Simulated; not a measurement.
# Nudged elastic band run: BFH5P

Input file:

```yaml
crystal:
  periodic: [false, false, false]
  atoms:
    - { symbol: B, position_ang: [0.002669, 0.341778, -0.078475] }
    - { symbol: F, position_ang: [-0.06986, 0.740551, 1.182996] }
    - { symbol: H, position_ang: [1.086826, 0.234371, -0.571179] }
    - { symbol: H, position_ang: [-1.021905, 0.136366, -0.660286] }
    - { symbol: P, position_ang: [0.192652, -3.068466, 1.044897] }
    - { symbol: H, position_ang: [-0.624566, -2.529765, 0.008431] }
    - { symbol: H, position_ang: [1.387392, -2.49783, 0.519639] }
    - { symbol: H, position_ang: [-0.047707, -1.972405, 1.921379] }
basis:
  gaussian: { orbitals: "6-31G*" }
hamiltonian:
  xc: b3lyp
  dispersion: d4
neb:
  order_check: false
  images: 7
  f_tol: 0.03
  max_iterations: 60
  final_atoms:
    - { symbol: B, position_ang: [0.12209958, -0.47649206, -0.14910952] }
    - { symbol: F, position_ang: [-0.22093902, 0.33496681, 1.83159988] }
    - { symbol: H, position_ang: [1.12789415, 0.13857648, -0.31362982] }
    - { symbol: H, position_ang: [-0.91646767, -0.08201092, -0.57652905] }
    - { symbol: P, position_ang: [0.2227357, -2.26200492, 0.56220833] }
    - { symbol: H, position_ang: [-0.6813881, -2.98729592, -0.24945789] }
    - { symbol: H, position_ang: [1.43358333, -2.75961227, 0.02510949] }
    - { symbol: H, position_ang: [-0.18201696, -0.52152719, 2.23721059] }
  initial_path:
    images:
      - { positions_ang: [[0.002669, 0.341778, -0.078475], [-0.06986, 0.740551, 1.182996], [1.086826, 0.234371, -0.571179], [-1.021905, 0.136366, -0.660286], [0.192652, -3.068466, 1.044897], [-0.624566, -2.529765, 0.008431], [1.387392, -2.49783, 0.519639], [-0.047707, -1.972405, 1.921379]] }
      - { positions_ang: [[0.00410764, 0.2572484, -0.057041], [-0.0524136, 0.55331063, 1.30654594], [1.07559961, 0.17625693, -0.57401314], [-1.02118321, 0.10577584, -0.64344348], [0.16575405, -2.82560664, 0.95602143], [-0.63932463, -2.62437989, -0.04035523], [1.39855955, -2.50999821, 0.56215437], [-0.0255984, -1.74800706, 1.85753311]] }
      - { positions_ang: [[0.00554629, 0.17271881, -0.03560699], [-0.03496721, 0.36607027, 1.43009589], [1.06437322, 0.11814286, -0.57684728], [-1.02046142, 0.07518567, -0.62660096], [0.1388561, -2.58274728, 0.86714586], [-0.65408327, -2.71899477, -0.08914146], [1.4097271, -2.52216643, 0.60466974], [-0.0034898, -1.52360912, 1.79368722]] }
      - { positions_ang: [[0.00698493, 0.08818921, -0.01417299], [-0.01752081, 0.1788299, 1.55364583], [1.05314684, 0.06002879, -0.57968143], [-1.01973963, 0.04459551, -0.60975844], [0.11195815, -2.33988793, 0.77827029], [-0.6688419, -2.81360966, -0.1379277], [1.42089464, -2.53433464, 0.64718511], [0.01861879, -1.29921119, 1.72984132]] }
      - { positions_ang: [[0.00842357, 0.00365962, 0.00726101], [-7.442e-05, -0.00841047, 1.67719577], [1.04192045, 0.00191472, -0.58251557], [-1.01901785, 0.01400535, -0.59291592], [0.08506019, -2.09702857, 0.68939471], [-0.68360053, -2.90822454, -0.18671393], [1.43206219, -2.54650286, 0.68970049], [0.04072739, -1.07481325, 1.66599543]] }
      - { positions_ang: [[0.03684257, -0.1163783, -0.03183162], [-0.05529057, 0.07743385, 1.7157968], [1.06341387, 0.03608016, -0.51529413], [-0.9933803, -0.00999872, -0.5888192], [0.11947907, -2.13827266, 0.65759812], [-0.68304742, -2.92799239, -0.20239992], [1.43244248, -2.59978021, 0.52355274], [-0.01495869, -0.93649173, 1.80879922]] }
      - { positions_ang: [[0.06526158, -0.23641622, -0.07092426], [-0.11050672, 0.16327817, 1.75439783], [1.0849073, 0.0702456, -0.4480727], [-0.96774276, -0.03400279, -0.58472248], [0.15389795, -2.17951675, 0.62580152], [-0.68249432, -2.94776023, -0.21808591], [1.43282276, -2.65305757, 0.35740499], [-0.07064478, -0.79817022, 1.95160301]] }
      - { positions_ang: [[0.09368058, -0.35645414, -0.11001689], [-0.16572287, 0.24912249, 1.79299885], [1.10640072, 0.10441104, -0.38085126], [-0.94210522, -0.05800685, -0.58062577], [0.18831682, -2.22076084, 0.59400493], [-0.68194121, -2.96752807, -0.2337719], [1.43320304, -2.70633492, 0.19125724], [-0.12633087, -0.65984871, 2.0944068]] }
      - { positions_ang: [[0.12209958, -0.47649206, -0.14910952], [-0.22093902, 0.33496681, 1.83159988], [1.12789415, 0.13857648, -0.31362982], [-0.91646767, -0.08201092, -0.57652905], [0.2227357, -2.26200492, 0.56220833], [-0.6813881, -2.98729592, -0.24945789], [1.43358333, -2.75961227, 0.02510949], [-0.18201696, -0.52152719, 2.23721059]] }
```

Run as:

```bash
$ dft run input.yaml --threads 1 --pin off --max-ram 2048MiB --backend cpu --events-out ev --progress --plain --runs-dir out
```

Output, in part (warnings, iteration lines):

```
NEB end point (image 0): max|allowed force component| = 2.023e-2 eV/Å (the criterion of neb.relax_end_points is 1.000e-2)
NEB end point (image 8): max|allowed force component| = 1.037e-2 eV/Å (the criterion of neb.relax_end_points is 1.000e-2)
NEB iter   1: max|band force component| = 5.977e0 eV/Å  barrier→ = 3.6376 eV  barrier← = 2.1810 eV  Δτ_max = 0.2000 Å  (203 SCF iters)
NEB iter   2: max|band force component| = 2.828e0 eV/Å  barrier→ = 2.2411 eV  barrier← = 0.7845 eV  Δτ_max = 0.2000 Å  (194 SCF iters)
NEB iter   3: max|band force component| = 1.297e0 eV/Å  barrier→ = 2.2554 eV  barrier← = 0.7988 eV  Δτ_max = 0.2000 Å  (196 SCF iters)
NEB iter   4: max|band force component| = 2.360e0 eV/Å  barrier→ = 2.2623 eV  barrier← = 0.8057 eV  Δτ_max = 0.1006 Å  (184 SCF iters)
NEB iter   5: max|band force component| = 1.600e0 eV/Å  barrier→ = 2.2396 eV  barrier← = 0.7830 eV  Δτ_max = 0.0996 Å  (181 SCF iters)
NEB iter   6: max|band force component| = 1.139e0 eV/Å  barrier→ = 2.1228 eV  barrier← = 0.6662 eV  Δτ_max = 0.0849 Å  (183 SCF iters)
NEB iter   7: max|band force component| = 1.236e0 eV/Å  barrier→ = 2.0594 eV  barrier← = 0.6028 eV  Δτ_max = 0.0431 Å  (184 SCF iters)
NEB iter   8: max|band force component| = 9.199e-1 eV/Å  barrier→ = 1.9950 eV  barrier← = 0.5384 eV  Δτ_max = 0.0429 Å  (178 SCF iters)
NEB iter   9: max|band force component| = 1.174e0 eV/Å  barrier→ = 1.9616 eV  barrier← = 0.5050 eV  CI = image 5  Δτ_max = 0.0857 Å  (180 SCF iters)
NEB iter  10: max|band force component| = 5.734e-1 eV/Å  barrier→ = 2.1003 eV  barrier← = 0.6437 eV  CI = image 5  Δτ_max = 0.0507 Å  (185 SCF iters)
NEB iter  11: max|band force component| = 1.942e-1 eV/Å  barrier→ = 2.1172 eV  barrier← = 0.6606 eV  CI = image 5  Δτ_max = 0.0243 Å  (182 SCF iters)
NEB iter  12: max|band force component| = 1.042e-1 eV/Å  barrier→ = 2.1117 eV  barrier← = 0.6551 eV  CI = image 5  Δτ_max = 0.0475 Å  (169 SCF iters)
NEB iter  13: max|band force component| = 9.272e-2 eV/Å  barrier→ = 2.1057 eV  barrier← = 0.6491 eV  CI = image 5  Δτ_max = 0.0238 Å  (178 SCF iters)
NEB iter  14: max|band force component| = 7.412e-2 eV/Å  barrier→ = 2.1030 eV  barrier← = 0.6464 eV  CI = image 5  Δτ_max = 0.0238 Å  (179 SCF iters)
NEB iter  15: max|band force component| = 1.663e-1 eV/Å  barrier→ = 2.1002 eV  barrier← = 0.6436 eV  CI = image 5  Δτ_max = 0.0119 Å  (180 SCF iters)
NEB iter  16: max|band force component| = 1.108e-1 eV/Å  barrier→ = 2.0986 eV  barrier← = 0.6420 eV  CI = image 5  Δτ_max = 0.0238 Å  (160 SCF iters)
NEB iter  17: max|band force component| = 1.485e-1 eV/Å  barrier→ = 2.0945 eV  barrier← = 0.6379 eV  CI = image 5  Δτ_max = 0.0238 Å  (171 SCF iters)
NEB iter  18: max|band force component| = 2.080e-1 eV/Å  barrier→ = 2.0881 eV  barrier← = 0.6315 eV  CI = image 5  Δτ_max = 0.0475 Å  (175 SCF iters)
NEB iter  19: max|band force component| = 4.714e-1 eV/Å  barrier→ = 2.0660 eV  barrier← = 0.6094 eV  CI = image 5  Δτ_max = 0.0474 Å  (178 SCF iters)
NEB iter  20: max|band force component| = 6.605e-1 eV/Å  barrier→ = 2.0352 eV  barrier← = 0.5786 eV  CI = image 5  Δτ_max = 0.0920 Å  (178 SCF iters)
NEB iter  21: max|band force component| = 1.245e0 eV/Å  barrier→ = 1.8949 eV  barrier← = 0.4383 eV  CI = image 5  Δτ_max = 0.1953 Å  (174 SCF iters)
NEB iter  22: max|band force component| = 2.546e0 eV/Å  barrier→ = 1.7323 eV  barrier← = 0.2757 eV  CI = image 6  Δτ_max = 0.0966 Å  (182 SCF iters)
NEB iter  23: max|band force component| = 1.272e0 eV/Å  barrier→ = 1.7311 eV  barrier← = 0.2745 eV  CI = image 6  Δτ_max = 0.1878 Å  (177 SCF iters)
NEB iter  24: max|band force component| = 1.056e0 eV/Å  barrier→ = 1.7308 eV  barrier← = 0.2742 eV  CI = image 6  Δτ_max = 0.1848 Å  (175 SCF iters)
NEB iter  25: max|band force component| = 6.618e-1 eV/Å  barrier→ = 1.7286 eV  barrier← = 0.2720 eV  CI = image 6  Δτ_max = 0.1928 Å  (169 SCF iters)
NEB iter  26: max|band force component| = 7.972e-1 eV/Å  barrier→ = 1.7261 eV  barrier← = 0.2695 eV  CI = image 6  Δτ_max = 0.1888 Å  (183 SCF iters)
NEB iter  27: max|band force component| = 1.042e0 eV/Å  barrier→ = 1.7255 eV  barrier← = 0.2689 eV  CI = image 6  Δτ_max = 0.0991 Å  (182 SCF iters)
NEB iter  28: max|band force component| = 1.303e0 eV/Å  barrier→ = 1.7253 eV  barrier← = 0.2687 eV  CI = image 6  Δτ_max = 0.0964 Å  (172 SCF iters)
NEB iter  29: max|band force component| = 1.259e0 eV/Å  barrier→ = 1.7252 eV  barrier← = 0.2686 eV  CI = image 6  Δτ_max = 0.1903 Å  (166 SCF iters)
NEB iter  30: max|band force component| = 4.650e-1 eV/Å  barrier→ = 1.7252 eV  barrier← = 0.2686 eV  CI = image 6  Δτ_max = 0.1982 Å  (165 SCF iters)
NEB iter  31: max|band force component| = 6.529e-1 eV/Å  barrier→ = 1.7252 eV  barrier← = 0.2686 eV  CI = image 6  Δτ_max = 0.0999 Å  (160 SCF iters)
NEB iter  32: max|band force component| = 4.201e-1 eV/Å  barrier→ = 1.7252 eV  barrier← = 0.2686 eV  CI = image 6  Δτ_max = 0.2000 Å  (157 SCF iters)
NEB iter  33: max|band force component| = 4.818e-1 eV/Å  barrier→ = 1.7252 eV  barrier← = 0.2686 eV  CI = image 6  Δτ_max = 0.1006 Å  (161 SCF iters)
NEB iter  34: max|band force component| = 7.113e-1 eV/Å  barrier→ = 1.7252 eV  barrier← = 0.2686 eV  CI = image 6  Δτ_max = 0.0502 Å  (158 SCF iters)
NEB iter  35: max|band force component| = 3.545e-1 eV/Å  barrier→ = 1.7252 eV  barrier← = 0.2686 eV  CI = image 6  Δτ_max = 0.0501 Å  (157 SCF iters)
NEB iter  36: max|band force component| = 1.976e-1 eV/Å  barrier→ = 1.7252 eV  barrier← = 0.2686 eV  CI = image 6  Δτ_max = 0.0501 Å  (154 SCF iters)
NEB iter  37: max|band force component| = 2.582e-1 eV/Å  barrier→ = 1.7252 eV  barrier← = 0.2686 eV  CI = image 6  Δτ_max = 0.0500 Å  (152 SCF iters)
NEB iter  38: max|band force component| = 2.569e-1 eV/Å  barrier→ = 1.7252 eV  barrier← = 0.2686 eV  CI = image 6  Δτ_max = 0.0996 Å  (150 SCF iters)
NEB iter  39: max|band force component| = 1.627e-1 eV/Å  barrier→ = 1.7252 eV  barrier← = 0.2686 eV  CI = image 6  Δτ_max = 0.1002 Å  (155 SCF iters)
NEB iter  40: max|band force component| = 2.967e-1 eV/Å  barrier→ = 1.7252 eV  barrier← = 0.2686 eV  CI = image 6  Δτ_max = 0.0501 Å  (151 SCF iters)
NEB iter  41: max|band force component| = 7.988e-1 eV/Å  barrier→ = 1.7252 eV  barrier← = 0.2686 eV  CI = image 6  Δτ_max = 0.0250 Å  (156 SCF iters)
NEB iter  42: max|band force component| = 3.092e-1 eV/Å  barrier→ = 1.7252 eV  barrier← = 0.2686 eV  CI = image 6  Δτ_max = 0.0502 Å  (149 SCF iters)
NEB iter  43: max|band force component| = 1.782e-1 eV/Å  barrier→ = 1.7252 eV  barrier← = 0.2686 eV  CI = image 6  Δτ_max = 0.0503 Å  (153 SCF iters)
NEB iter  44: max|band force component| = 1.678e-1 eV/Å  barrier→ = 1.7252 eV  barrier← = 0.2686 eV  CI = image 6  Δτ_max = 0.0501 Å  (148 SCF iters)
NEB iter  45: max|band force component| = 2.145e-1 eV/Å  barrier→ = 1.7252 eV  barrier← = 0.2686 eV  CI = image 6  Δτ_max = 0.0251 Å  (149 SCF iters)
NEB iter  46: max|band force component| = 2.052e-1 eV/Å  barrier→ = 1.7252 eV  barrier← = 0.2686 eV  CI = image 6  Δτ_max = 0.0125 Å  (150 SCF iters)
NEB iter  47: max|band force component| = 6.108e-2 eV/Å  barrier→ = 1.7252 eV  barrier← = 0.2686 eV  CI = image 6  Δτ_max = 0.0250 Å  (137 SCF iters)
NEB iter  48: max|band force component| = 2.048e-1 eV/Å  barrier→ = 1.7252 eV  barrier← = 0.2686 eV  CI = image 6  Δτ_max = 0.0250 Å  (150 SCF iters)
NEB iter  49: max|band force component| = 2.611e-1 eV/Å  barrier→ = 1.7252 eV  barrier← = 0.2686 eV  CI = image 6  Δτ_max = 0.0502 Å  (152 SCF iters)
NEB iter  50: max|band force component| = 3.670e-1 eV/Å  barrier→ = 1.7252 eV  barrier← = 0.2686 eV  CI = image 6  Δτ_max = 0.0999 Å  (154 SCF iters)
NEB iter  51: max|band force component| = 3.036e-1 eV/Å  barrier→ = 1.7252 eV  barrier← = 0.2686 eV  CI = image 6  Δτ_max = 0.1003 Å  (149 SCF iters)
NEB iter  52: max|band force component| = 5.159e-1 eV/Å  barrier→ = 1.7252 eV  barrier← = 0.2686 eV  CI = image 6  Δτ_max = 0.0499 Å  (156 SCF iters)
NEB iter  53: max|band force component| = 8.286e-1 eV/Å  barrier→ = 1.7252 eV  barrier← = 0.2686 eV  CI = image 6  Δτ_max = 0.0251 Å  (158 SCF iters)
NEB iter  54: max|band force component| = 3.983e-1 eV/Å  barrier→ = 1.7252 eV  barrier← = 0.2686 eV  CI = image 6  Δτ_max = 0.0503 Å  (142 SCF iters)
NEB iter  55: max|band force component| = 2.807e-1 eV/Å  barrier→ = 1.7252 eV  barrier← = 0.2686 eV  CI = image 6  Δτ_max = 0.1004 Å  (148 SCF iters)
NEB iter  56: max|band force component| = 1.885e-1 eV/Å  barrier→ = 1.7252 eV  barrier← = 0.2686 eV  CI = image 6  Δτ_max = 0.2000 Å  (153 SCF iters)
NEB iter  57: max|band force component| = 3.840e-1 eV/Å  barrier→ = 1.7252 eV  barrier← = 0.2686 eV  CI = image 6  Δτ_max = 0.0986 Å  (149 SCF iters)
NEB iter  58: max|band force component| = 3.860e-1 eV/Å  barrier→ = 1.7252 eV  barrier← = 0.2686 eV  CI = image 6  Δτ_max = 0.0501 Å  (150 SCF iters)
NEB iter  59: max|band force component| = 5.161e-2 eV/Å  barrier→ = 1.7252 eV  barrier← = 0.2686 eV  CI = image 6  Δτ_max = 0.1006 Å  (151 SCF iters)
NEB iter  60: max|band force component| = 1.203e0 eV/Å  barrier→ = 1.7252 eV  barrier← = 0.2686 eV  CI = image 6  Δτ_max = 0.0501 Å  (154 SCF iters)
Error: NEB band did not converge after 60 iterations: max|band force component| = 1.20e0 eV/Å (threshold 3.0e-2); raise `neb.max_iterations` in a new run, which can start from the last band evaluated (`neb.initial_path`, with `crystal.atoms` and `neb.final_atoms` set to its first and last images), …
```

It did not converge within its limit. The band didn't meet its force threshold, so its energies are provisional: the largest band force was still 1.20 eV/Å, and over the last iterations the top stayed at 1.73 eV. Inner images lie below an end point, which means an intermediate or an end that isn't the lowest structure nearby. The orbitals stay closed-shell, which can raise the energy where a bond breaks towards radicals; this wasn't checked here.

Final band (atoms are numbered from 1 in the order of the input):

| image | path coordinate (Å) | energy (kJ/mol) | B1–F2 (Å) | P5–H8 (Å) | B1–P5 (Å) |
| --- | --- | --- | --- | --- | --- |
| 0 | 0.00 | 0.0 | 1.32 | 1.42 | 3.60 |
| 1 | 1.57 | 1.4 | 1.32 | 1.42 | 3.82 |
| 2 | 3.14 | 5.6 | 1.31 | 1.44 | 4.28 |
| 3 | 4.72 | 1.0 | 1.33 | 1.42 | 3.21 |
| 4 | 6.31 | -12.2 | 1.36 | 1.41 | 2.33 |
| 5 | 7.90 | -8.2 | 1.35 | 1.41 | 2.46 |
| 6 | 9.49 | 166.5 | 1.63 | 1.72 | 1.99 |
| 7 | 9.94 | 147.3 | 1.89 | 2.07 | 1.95 |
| 8 | 10.40 | 140.5 | 2.17 | 2.45 | 1.92 |

Run time: 9.6 min on 1 thread of Arm Neoverse V2, on a shared host, peak memory 0.12 GiB.
